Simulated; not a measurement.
Ideal-gas functions of C2H6Si, SMILES `C=C[SiH3]` at 400 K and 1 bar, from a frequency run at PBE0-D4/def2-TZVP.

Molar mass 58.16 g/mol, point group Cs (symmetry number 1), electronic degeneracy 1, moments of inertia 14.714, 95.794, 104.699 u Å². Harmonic wavenumbers (cm⁻¹, unscaled): 143, 270, 423, 620, 713, 720, 926, 934, 953, 1003, 1026, 1046, 1292, 1442, 1672, 2215, 2217, 2227, 3130, 3142, 3214.

Use S(trans) = R[1.5 ln M + 2.5 ln T − 1.1517]; rotational temperatures θ = 24.2544 K / I; S(rot) = R[ln(√π/σ · √(T³/θAθBθC)) + 1.5]; for each mode x = 1.438777 ν̃/T, S = R[x/(eˣ − 1) − ln(1 − e⁻ˣ)] and H = RT x/(eˣ − 1); 1 cm⁻¹ = 0.0119627 kJ/mol; R = 8.31446 J/(mol·K).

Task: By hand: the entropy, in J/(mol·K).

Result: Translation 165.6. Rotation: θ = 1.6484, 0.2532, 0.2317 K, giving 101.7. Vibration, mode by mode: 13.93, 8.88, 5.58, 3.18, 2.44, 2.40, 1.33, 1.30, 1.23, 1.06, 1.00, 0.94, 0.45, 0.29, 0.14, 0.03, 0.03, 0.02, 0.00, 0.00, 0.00, in all 44.2. Electronic 0.0. Sum 311.5 J/(mol·K).

Task: By hand: H − E and G − E in kJ/mol, counted from the electronic energy.

Result: Zero-point energy ½ × 29328 × 0.0119627 = 175.4; thermal vibration 10.7; translation, rotation and pV give 4 RT = 13.3. H − E = 199.4 kJ/mol, and G − E = 199.4 − 400 × 311.5/1000 = 74.8 kJ/mol.

Vibration gives 14 % of the entropy, 13.9 J/(mol·K) of it from the mode under 150 cm⁻¹: soft modes count most, and the harmonic formula is weakest for them.

Wall times of runs on this molecule (9 atoms): PBE0-D4/def2-TZVP relaxation, 13 s; PBE0-D4/def2-TZVP vibrational analysis, 65 s. They ran on 2 threads (processor not recorded). The program was a development build.
